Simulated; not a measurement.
A first, cheap relaxation of C₂H₃ClFN (`N=C(F)CCl`).

```yaml
crystal:
  periodic: [false, false, false]
  atoms:
    - {symbol: N, position_ang: [0.557200, 0.987400, 1.204600]}
    - {symbol: C, position_ang: [0.521700, -0.100200, 0.563800]}
    - {symbol: F, position_ang: [1.341900, -1.027800, 1.002400]}
    - {symbol: C, position_ang: [-0.289000, -0.458300, -0.591500]}
    - {symbol: Cl, position_ang: [-0.829500, 0.962000, -1.528400]}
    - {symbol: H, position_ang: [-0.177000, 1.671600, 0.745900]}
    - {symbol: H, position_ang: [0.193600, -1.158500, -1.243300]}
    - {symbol: H, position_ang: [-1.226800, -0.933300, -0.209200]}
basis:
  gaussian: {orbitals: def2-SVP}
hamiltonian: {xc: pbe, dispersion: d4}
relax: {f_tol: 0.03, max_steps: 200}
```

```sh
$ dft run in.yaml --threads 2 --pin off --events-out ev --progress --plain --max-ram 4352MiB
```

Output, abridged:

```
Functional definition: PBE
mean field -18830.88245741 eV, -692.0221662794 hartree, gradient 6.8e-5 eV, S^2 0.000000; 0 other end points of the search recorded, 0 dependent functions left out
relax step   1: F+E_penalty+E_count = -18831.04136543 eV  Δ(F+E_penalty+E_count) = +0.000e0 eV  max|allowed force component| = 2.143e0 eV/Å  Δτ_max = 0.0000 Å  (29 SCF iters, accepted)
mean field -18831.10564860 eV, -692.0303684043 hartree, gradient 1.0e-5 eV, S^2 0.000000; 0 other end points of the search recorded, 0 dependent functions left out
relax step   2: F+E_penalty+E_count = -18831.26286347 eV  Δ(F+E_penalty+E_count) = -2.215e-1 eV  max|allowed force component| = 1.169e0 eV/Å  Δτ_max = 0.1017 Å  (30 SCF iters, accepted)
mean field -18831.16430207 eV, -692.0325238796 hartree, gradient 1.0e-5 eV, S^2 0.000000; 0 other end points of the search recorded, 0 dependent functions left out
relax step   3: F+E_penalty+E_count = -18831.32084818 eV  Δ(F+E_penalty+E_count) = -5.798e-2 eV  max|allowed force component| = 8.577e-1 eV/Å  Δτ_max = 0.0649 Å  (31 SCF iters, accepted)
mean field -18831.18047164 eV, -692.0331181002 hartree, gradient 9.9e-6 eV, S^2 0.000000; 0 other end points of the search recorded, 0 dependent functions left out
relax step   4: F+E_penalty+E_count = -18831.33727892 eV  Δ(F+E_penalty+E_count) = -1.643e-2 eV  max|allowed force component| = 4.583e-1 eV/Å  Δτ_max = 0.0551 Å  (31 SCF iters, accepted)
mean field -18831.19652123 eV, -692.0337079118 hartree, gradient 9.7e-6 eV, S^2 0.000000; 0 other end points of the search recorded, 0 dependent functions left out
relax step   5: F+E_penalty+E_count = -18831.35296874 eV  Δ(F+E_penalty+E_count) = -1.569e-2 eV  max|allowed force component| = 3.127e-1 eV/Å  Δτ_max = 0.1790 Å  (37 SCF iters, accepted)
mean field -18831.20427421 eV, -692.0339928284 hartree, gradient 9.7e-6 eV, S^2 0.000000; 0 other end points of the search recorded, 0 dependent functions left out
relax step   6: F+E_penalty+E_count = -18831.36128751 eV  Δ(F+E_penalty+E_count) = -8.319e-3 eV  max|allowed force component| = 2.073e-1 eV/Å  Δτ_max = 0.0543 Å  (32 SCF iters, accepted)
mean field -18831.20682855 eV, -692.0340866989 hartree, gradient 9.5e-6 eV, S^2 0.000000; 0 other end points of the search recorded, 0 dependent functions left out
relax step   7: F+E_penalty+E_count = -18831.36381507 eV  Δ(F+E_penalty+E_count) = -2.528e-3 eV  max|allowed force component| = 1.030e-1 eV/Å  Δτ_max = 0.0188 Å  (32 SCF iters, accepted)
mean field -18831.20726403 eV, -692.0341027025 hartree, gradient 9.5e-6 eV, S^2 0.000000; 0 other end points of the search recorded, 0 dependent functions left out
relax step   8: F+E_penalty+E_count = -18831.36421032 eV  Δ(F+E_penalty+E_count) = -3.953e-4 eV  max|allowed force component| = 1.995e-2 eV/Å  Δτ_max = 0.0063 Å  (33 SCF iters, accepted)
mean field -18831.20726403 eV, -692.0341027025 hartree, gradient 1.9e-5 eV, S^2 0.000000; 1 other end points of the search recorded, 0 dependent functions left out
Total energy: -18831.36423611 eV, -692.0398713200 hartree
Atom 0 at     0.635567     1.066221     1.177119 Å, force     0.001410    -0.001487    -0.001864 eV/Å
Atom 1 at     0.460868    -0.050258     0.625969 Å, force    -0.009397     0.017719    -0.007061 eV/Å
Atom 2 at     1.033347    -1.155550     1.153422 Å, force     0.011321    -0.010089     0.011615 eV/Å
Atom 3 at    -0.318026    -0.465391    -0.603351 Å, force    -0.011709    -0.007323    -0.013189 eV/Å
Atom 4 at    -1.128683     0.914339    -1.400371 Å, force     0.002917     0.004455     0.004596 eV/Å
Atom 5 at     0.127965     1.789250     0.640804 Å, force     0.002287     0.002267     0.003935 eV/Å
Atom 6 at     0.367704    -0.943760    -1.331958 Å, force    -0.016782    -0.005260     0.016755 eV/Å
Atom 7 at    -1.086641    -1.211950    -0.317334 Å, force     0.019953    -0.000282    -0.014786 eV/Å
Dipole moment:    -0.219192    -0.193722    -0.366503 e Å
```

It took 15 s on 2 threads of an Arm Neoverse V1 on a shared host, with 0.14 GiB of host memory at the peak.
